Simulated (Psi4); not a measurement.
# U-revTPSSh-D3(BJ)/DZVP (density fitting) run of BH2Cl− (SMILES [BH2-]Cl)

Aim: the energy change on altering one bond length of BH2Cl− at U-revTPSSh-D3(BJ)/DZVP (density fitting), from 2 runs. 

The results are computed with Psi4 1.11.

2 further runs of the same task are left out: 2 that didn't finish.

### Step 1. The molecule

BH2Cl− has 4 atoms, charge -1, and is taken as a doublet. SMILES: `[BH2-]Cl`. The shape is that of a GFN2-xTB optimisation.

Bond lengths: B1–Cl2 1.923 Å, B1–H3 1.212 Å, B1–H4 1.212 Å. Angles: Cl2–B1–H3 107.8°, Cl2–B1–H4 107.8°, H3–B1–H4 115.8°.

### Step 2. Energy and forces at U-revTPSSh-D3(BJ)/DZVP (density fitting)

The input, run.py:

```python
import psi4

psi4.set_memory(1600000000)
psi4.set_num_threads(1)
psi4.set_output_file('bclh2.out', False)

geom = psi4.geometry("""
-1 2
B
Cl 1 1.923355
H 1 1.211691 2 107.77693
H 1 1.211664 3 115.75059 2 -120.78882
units angstrom
""")

options = {'basis': 'DZVP', 'reference': 'uks', 'scf_type': 'df'}
psi4.set_options(options)

energy_value = psi4.gradient("revtpssh-d3(bj)", molecule=geom)
print('gradient / Eh bohr^-1')
print(energy_value.np.round(6))
```

Run with:

```bash
$ python run.py
```

bclh2.out:

```text
[...]
  Running in c1 symmetry.
[...]
  Nuclear repulsion =   35.018504305484669
[...]
  Multiplicity = 2
[...]
  Nalpha       = 13
  Nbeta        = 12
[...]
    Number of basis functions: 36
[...]
   @DF-UKS iter   1:  -485.91828623055511   -3.13107e-01   1.19246e-02 DIIS/ADIIS
[...]
   @DF-UKS iter  12:  -486.07963594584123   -4.54747e-13   3.83943e-09 DIIS
[...]
   @S^2 Observed:                7.525892163E-01
[...]
    Orbital Energies [Eh]
    ---------------------
    Alpha Occupied:
       1A   -101.192303     2A     -9.145142     3A     -6.877286
       4A     -6.872763     5A     -6.871719     6A     -6.507430
       7A     -0.556221     8A     -0.257408     9A     -0.127537
      10A     -0.119841    11A     -0.089649    12A     -0.051057
      13A      0.067737
    Alpha Virtual:
      14A      0.246596    15A      0.312105    16A      0.343342
      17A      0.409327    18A      0.454373    19A      0.479364
      20A      0.499944    21A      0.585528    22A      0.627073
      23A      0.629335    24A      0.882235    25A      0.897676
[...]
  @DF-UKS Final Energy:  -486.07963594584123
   => Energetics <=
    Nuclear Repulsion Energy =             35.0185043054846687
    One-Electron Energy =                -744.8664183973112358
    Two-Electron Energy =                 253.5750583826259117
    DFT Exchange-Correlation Energy =     -29.8048030848095244
    Empirical Dispersion Energy =          -0.0019771518310094
    VV10 Nonlocal Energy =                  0.0000000000000000
    Total Energy =                       -486.0796359458412326
[...]
 Multipole Moments:
 ------------------------------------------------------------------------------------
     Multipole            Electronic (a.u.)      Nuclear  (a.u.)        Total (a.u.)
 ------------------------------------------------------------------------------------
 L = 1.  Multiply by 2.5417464519 to convert [e a0] to [Debye]
 Dipole X            :         -0.7158072            0.8787857            0.1629785
 Dipole Y            :         -0.3683078            0.4518026            0.0834948
 Dipole Z            :          3.7729571           -2.4636436            1.3093135
 Magnitude           :                                                    1.3220572
[...]
  -Total Gradient:
     Atom            X                  Y                   Z
    ------   -----------------  -----------------  -----------------
       1       -0.006524955613    -0.003415915352     0.001314719289
       2        0.002228742359     0.001186009595    -0.007128105115
       3        0.003930915464    -0.002351072464     0.002943859446
       4        0.000361342733     0.004578954350     0.002888558905
[...]
```

Standard output:

```text
gradient / Eh bohr^-1
[[-0.006525 -0.003416  0.001315]
 [ 0.002229  0.001186 -0.007128]
 [ 0.003931 -0.002351  0.002944]
 [ 0.000361  0.004579  0.002889]]
```

It took 9.6 s on 1 thread of Intel Xeon Platinum 8488C (Sapphire Rapids), shared host; peak memory 0.43 GiB.

### Step 3. The distorted shape, same level

The input, bclh2.py:

```python
import psi4

psi4.set_memory('1600 MB')
psi4.set_num_threads(1)
psi4.core.set_output_file('run.log', False)

m = psi4.geometry("""
-1 2
B     -0.100811    -0.086440    -0.384753
Cl     1.362089     0.170240     0.837267
H     -0.992041    -0.644670     0.217147
H     -0.353460     0.884500    -0.812110
""")

psi4.set_options({
    'basis': 'DZVP',
    'reference': 'uks',
    'scf_type': 'df',
})

e, wfn = psi4.gradient('revtpssh-d3bj', molecule=m, return_wfn=True)
print('gradient / Eh bohr^-1')
print(e.np.round(6))
print(f'energy = {wfn.energy():.10f} Eh')
for k, v in sorted(psi4.core.scalar_variables().items()):
    print(f'{k:45s} {v:18.10f}')
```

Run with:

```bash
$ python bclh2.py
```

run.log:

```text
[...]
  Running in c1 symmetry.
[...]
  Nuclear repulsion =   35.392222986968015
[...]
  Multiplicity = 2
[...]
  Nalpha       = 13
  Nbeta        = 12
[...]
    Number of basis functions: 36
[...]
   @DF-UKS iter   1:  -485.89698584279137   -2.81730e-01   1.23686e-02 ADIIS/DIIS
[...]
   @DF-UKS iter  12:  -486.07177734117130   -5.68434e-13   3.73221e-09 DIIS
[...]
   @S^2 Observed:                7.525120266E-01
[...]
    Orbital Energies [Eh]
    ---------------------
    Alpha Occupied:
       1A   -101.189959     2A     -9.142775     3A     -6.874859
       4A     -6.870434     5A     -6.869380     6A     -6.493458
       7A     -0.553944     8A     -0.264614     9A     -0.131460
      10A     -0.118243    11A     -0.087659    12A     -0.050854
      13A      0.070821
    Alpha Virtual:
      14A      0.247873    15A      0.308270    16A      0.342702
      17A      0.412691    18A      0.466396    19A      0.493799
      20A      0.522643    21A      0.587465    22A      0.628897
      23A      0.631828    24A      0.879969    25A      0.899235
[...]
  @DF-UKS Final Energy:  -486.07177734117130
   => Energetics <=
    Nuclear Repulsion Energy =             35.3922229869680152
    One-Electron Energy =                -745.6207696146041144
    Two-Electron Energy =                 253.9959417201930876
    DFT Exchange-Correlation Energy =     -29.8371919266279306
    Empirical Dispersion Energy =          -0.0019805071002898
    VV10 Nonlocal Energy =                  0.0000000000000000
    Total Energy =                       -486.0717773411712983
[...]
 Multipole Moments:
 ------------------------------------------------------------------------------------
     Multipole            Electronic (a.u.)      Nuclear  (a.u.)        Total (a.u.)
 ------------------------------------------------------------------------------------
 L = 1.  Multiply by 2.5417464519 to convert [e a0] to [Debye]
 Dipole X            :          3.2751688           -2.4176342            0.8575346
 Dipole Y            :          0.2173490            0.1507848            0.3681338
 Dipole Z            :          1.8421447           -0.9602794            0.8818652
 Magnitude           :                                                    1.2839682
[...]
  -Total Gradient:
     Atom            X                  Y                   Z
    ------   -----------------  -----------------  -----------------
       1       -0.008318216036     0.055856163041    -0.030818833433
       2       -0.007888180978     0.000613436196    -0.003799827947
       3        0.001732809080     0.006428459526     0.000745316655
       4        0.014484803508    -0.062903011363     0.033887255661
[...]
```

Standard output:

```text
gradient / Eh bohr^-1
[[-0.008318  0.055856 -0.030819]
 [-0.007888  0.000613 -0.0038  ]
 [ 0.001733  0.006428  0.000745]
 [ 0.014485 -0.062903  0.033887]]
energy = -486.0717773412 Eh
CURRENT ENERGY                                   -486.0717773412
CURRENT REFERENCE ENERGY                         -486.0717773412
DD SOLVATION ENERGY                                 0.0000000000
DFT FUNCTIONAL TOTAL ENERGY                      -486.0697968341
DFT TOTAL ENERGY                                 -486.0717773412
DFT VV10 ENERGY                                     0.0000000000
DFT XC ENERGY                                     -29.8371919266
DISPERSION CORRECTION ENERGY                       -0.0019805071
GRID ELECTRONS ALPHA                               13.0000000735
GRID ELECTRONS BETA                                12.0000003819
GRID ELECTRONS TOTAL                               25.0000004554
NUCLEAR REPULSION ENERGY                           35.3922229870
ONE-ELECTRON ENERGY                              -745.6207696146
PCM POLARIZATION ENERGY                             0.0000000000
PE ENERGY                                           0.0000000000
REVTPSSH-D3(BJ) DISPERSION CORRECTION ENERGY       -0.0019805071
SCF ITERATION ENERGY                             -486.0717773412
SCF ITERATIONS                                     12.0000000000
SCF TOTAL ENERGY                                 -486.0717773412
TWO-ELECTRON ENERGY                               253.9959417202
XC GRID RADIAL POINTS                              75.0000000000
XC GRID SPHERICAL POINTS                          302.0000000000
XC GRID TOTAL POINTS                            87013.0000000000
```

Run time: 9.6 s. Hardware: 1 thread of Intel Xeon Platinum 8488C (Sapphire Rapids), shared host; peak memory 0.43 GiB.

### Step 4. What came out

At U-revTPSSh-D3(BJ)/DZVP (density fitting):

| quantity | value |
| --- | --- |
| first shape: total energy | -486.07964 Eh |
| first shape: HOMO energy (highest over α and β) | 1.84 eV |
| first shape: LUMO energy (lowest over α and β) | 4.61 eV |
| first shape: dispersion energy | -5.19 kJ/mol |
| first shape: ⟨S²⟩ | 0.753 |
| first shape: largest force on an atom | 0.389 eV/Å |
| distorted shape: total energy | -486.07178 Eh |
| distorted shape: HOMO energy (highest over α and β) | 1.93 eV |
| distorted shape: LUMO energy (lowest over α and β) | 4.66 eV |
| distorted shape: dispersion energy | -5.20 kJ/mol |
| distorted shape: ⟨S²⟩ | 0.753 |
| distorted shape: largest force on an atom | 3.749 eV/Å |
| energy change with the B1–H4 bond shortened from 1.212 to 1.090 Å | 0.214 eV |

What this shows: With the B1–H4 bond shortened from 1.212 to 1.090 Å the energy rises by 0.21 eV (20.6 kJ/mol). The first shape isn't relaxed at this level, so the change isn't measured from a minimum. The largest force (first shape) is 0.39 eV/Å: the shape isn't a stationary point for this species at this level. The HOMO (first shape) lies at positive energy, 1.84 eV; only total energies tell whether the electron is bound. The HOMO (distorted shape) lies at positive energy, 1.93 eV; only total energies tell whether the electron is bound.
